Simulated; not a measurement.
Results of dielectric-dependent PBE hybrid (PAW) for diamond-structure Si.

Settings: plane-wave cutoff 460 eV, 8×8×8 k mesh, Fermi–Dirac smearing 0.01 eV, exact-exchange fraction 0.078 as found, scalar-relativistic PAW data made under PBE.

The cell has the measured lattice: a = 5.430 Å, b = 5.430 Å, c = 5.430 Å, α = 90.00°, β = 90.00°, γ = 90.00°.

Question: What does this level give for the band gap, smallest direct gap on the k points sampled and width of the whole s-p valence band?

Answer: 
- band gap: 0.93 eV (indirect)
- smallest direct gap on the k points sampled: 2.98 eV
- width of the whole s-p valence band: 12.42 eV

Note: cell and atoms aren't relaxed at this level (pressure 1.5 GPa).

Computed values are for the static lattice.

Cost on a shared machine: roughly 110 core-seconds.

The program is an electronic-structure code.
